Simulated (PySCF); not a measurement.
Two species compared at the same levels of theory.

First species: C₅H₆O.
Geometry (GFN2-xTB, Å), atoms numbered from 1 in this order:
```
atom  x, y, z in Å
C1     1.8996    0.1463    0.1566
C2     0.4202    0.0646    0.0265
C3    -0.4450   -0.9808    0.1538
C4    -1.7419   -0.4574   -0.0812
C5    -1.5672    0.8651   -0.3343
O6    -0.2632    1.1914   -0.2715
H7     2.1751    0.8471    0.9439
H8     2.3440    0.4967   -0.7743
H9     2.3006   -0.8336    0.3963
H10   -0.1951   -1.9964    0.3846
H11   -2.6678   -0.9950   -0.0618
H12   -2.2581    1.6512   -0.5644
```

Second species: diethyl sulfide, C₄H₁₀S.
SMILES: `CCSCC`

Levels: PBE0/pcSseg-1 for dipole moment, HOMO energy, LUMO energy and HOMO–LUMO gap; GFN2-xTB for rotational constant A and rotational constant C. Geometries: GFN2-xTB. Each species is one conformer at its optimised geometry, gas phase, non-relativistic unless stated. Electronic properties by PySCF.

Dipoles, sizes and rotational constants follow the conformer. The torsions of the flexible species, by atom-mapped SMILES:
- `[CH3:1][CH2:2][S:3][CH2:4][CH3:5]`: C1–C2–S3–C4 -79°, C2–S3–C4–C5 -81°

Values for the first species:

| Item | Value |
| --- | --- |
| Dipole moment | 0.60 D |
| HOMO energy | -6.31 eV |
| LUMO energy | 0.50 eV |
| HOMO–LUMO gap | 6.81 eV |
| Rotational constant A | 8.893 GHz |
| Rotational constant C | 2.597 GHz |

(1) Estimate the same properties for the second species, and the change in each.

## Answers

(1) 
```tsv
property	first	second	second less first
dipole moment	0.60 D	1.77 D	+1.17 D
HOMO energy	-6.31 eV	-6.24 eV	+0.07 eV
LUMO energy	0.50 eV	1.29 eV	+0.79 eV
HOMO–LUMO gap	6.81 eV	7.53 eV	+0.72 eV
rotational constant A	8.893 GHz	6.331 GHz	-2.562 GHz
rotational constant C	2.597 GHz	2.050 GHz	-0.547 GHz
```

On the first: A dipole of 0.60 D is allowed in Cs, and pure rotational transitions are dipole-allowed. In atomic units the dipole is 0.24 e·bohr (1 au = 2.5417 D).

On the second: In atomic units the dipole is 0.70 e·bohr (1 au = 2.5417 D).

Of two timed runs behind this (PBE0/pcSseg-1 NMR shielding; inputs of 12 to 15 atoms), the shorter needed 11 s of wall time and the longer 14 s, on one thread of Intel Xeon at 2.3 GHz (where recorded). Some hosts were shared, so the times are rough.
